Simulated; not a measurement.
Input file:

```yaml
crystal:
  periodic: [false, false, false]
  atoms:
    - {symbol: C, position_ang: [0.000000, 0.000000, 1.069273]}
    - {symbol: P, position_ang: [0.000000, 0.000000, -0.479383]}
    - {symbol: Ge, position_ang: [0.000000, 0.000000, -2.729648]}
    - {symbol: H, position_ang: [0.000000, 0.000000, 2.139758]}
basis:
  gaussian: {orbitals: cc-pVDZ}
magnetization: {spin_polarized: false}
correlation: {method: ccsdt_q, electrons: outside_noble_gas}
```

```sh
$ dft run in.yaml --threads 1 --pin off --events-out ev --progress --plain --max-ram 2393MiB
```

Log:

```
1190 factors; integrals over basis functions are off by at most 1.6e-7 eV
mean field evaluation 1: about -66783.9438 eV, gradient 2.4e1 eV
mean field evaluation 2: about -66783.9948 eV, gradient 2.4e1 eV
mean field evaluation 4: about -66786.3720 eV, gradient 3.4e0 eV
mean field evaluation 8: about -66786.4752 eV, gradient 1.7e-1 eV
mean field evaluation 16: about -66786.4116 eV, gradient 1.2e0 eV
mean field evaluation 32: about -66773.3085 eV, gradient 2.2e-6 eV
mean field evaluation 64: about -66774.0129 eV, gradient 4.7e0 eV
mean field evaluation 96: about -66786.3631 eV, gradient 3.6e0 eV
mean field evaluation 128: about -66786.4757 eV, gradient 2.1e-4 eV
mean field evaluation 160: about -66775.3414 eV, gradient 3.1e1 eV
...
cycle  19  -10.12369417 eV  change   -8.2e-5 eV  update   4.9e-5
cycle  20  -10.12368210 eV  change    1.2e-5 eV  update   2.8e-5
cycle  21  -10.12370888 eV  change   -2.7e-5 eV  update   2.0e-5
cycle  22  -10.12373461 eV  change   -2.6e-5 eV  update   9.8e-6
cycle  23  -10.12374916 eV  change   -1.5e-5 eV  update   4.5e-6
cycle  24  -10.12374541 eV  change    3.8e-6 eV  update   2.6e-6
cycle  25  -10.12374513 eV  change    2.8e-7 eV  update   1.7e-6
cycle  26  -10.12374527 eV  change   -1.4e-7 eV  update   1.1e-6
cycle  27  -10.12374329 eV  change    2.0e-6 eV  update   6.8e-7
cycle  28  -10.12374275 eV  change    5.4e-7 eV  update   3.1e-7
perturbative correction -0.13353533 eV, -0.0049073329 hartree
Total energy: -66796.73293911 eV, -2454.7346590607 hartree
```

Ran on 1 thread of Arm Neoverse V2, shared host: 30 s wall, 0.39 GiB peak host memory.
